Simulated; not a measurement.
# SiP+ (triplet): inputs that go wrong at distance Si1–P2 = 1.992 Å

2 inputs are run for SiP+ (triplet) as typed; the log has to tell whether the result can be used and what must change.

Computed with an electronic-structure code, Gaussian basis. Level: the settings change from run to run.

20 further runs of the same task are left out: 2 for a known fault of the program, 17 that didn't finish, 1 set aside as unsound or not needed.

## (1) What is computed

The geometry derives from a PBE0/def2-TZVP stationary point (not a proven minimum). One bond is set to the value named and the two fragments are kept rigid.

2 atoms, charge 1, spin multiplicity 3.

Atoms are counted from 1 here; the program's logs count them from 0.

Bond lengths: Si1–P2 1.992 Å.

As a file:

```csv
atom,x (Å),y (Å),z (Å)
Si1,0.00000,0.00000,0.00000
P2,0.00000,0.00000,1.99200
```

## (2) Input 1

Contents of in.yaml:

```yaml
crystal:
  periodic: [false, false, false]
  atoms:
    - {symbol: Si, position_ang: [0.000000, 0.000000, 0.000000]}
    - {symbol: P, position_ang: [0.000000, 0.000000, 1.992000]}
basis:
  gaussian: {orbitals: 6-31G}
total_charge: 1
magnetization: {spin_polarized: false, initial_magnetization: 2}
hamiltonian: {xc: pbe}
correlation: {method: sc_nevpt2, electrons: outside_noble_gas, active_space: {window: {electrons: 4, orbitals: 4}}}
accuracy: high
```

Command:

```sh
$ dft run in.yaml --threads 1 --pin off --events-out ev --progress --plain --max-ram 2393MiB
```

Output:

```text
Error: invalid value for `correlation.active_space`: it starts from restricted Hartree–Fock orbitals; set hamiltonian.xc: hf without magnetization.spin_polarized
```

Run time: 0.03 s. Hardware: 1 thread of Arm Neoverse V2, shared host.

What is wrong: The run was refused. An active space is asked on a functional's orbitals. Cure: start from Hartree-Fock.

## (3) Input 2

Contents of in.yaml:

```yaml
crystal:
  periodic: [false, false, false]
  atoms:
    - {symbol: Si, position_ang: [0.000000, 0.000000, 0.000000]}
    - {symbol: P, position_ang: [0.000000, 0.000000, 1.992000]}
basis:
  gaussian: {orbitals: 6-31G, point_charges: [{charge: 1.00, position_ang: [2.538, -0.591, -0.462]}]}
total_charge: 1
magnetization: {spin_polarized: false, initial_magnetization: 2}
correlation: {method: fic_mrcisd_q, electrons: outside_noble_gas, active_space: {window: {electrons: 4, orbitals: 4}, places: [1, 2]}}
accuracy: high
```

The command is unchanged.

Output:

```text
Error: invalid value for `correlation.active_space`: name one of window, places and ras
```

Wall time 0.03 s (1 thread of Arm Neoverse V2, shared host).

**Diagnosis.** The run was refused. The active space is defined twice. Fix: keep one definition.

## (4) How the runs ended

```csv
input,level,ended,cause,time
1,"NEVPT2(4,4)/6-31G",refused,an active space is asked on a functional's orbitals,0.03 s
2,"MRCISD+Q(4,4)/6-31G",refused,the active space is defined twice,0.03 s
```

2 refused.
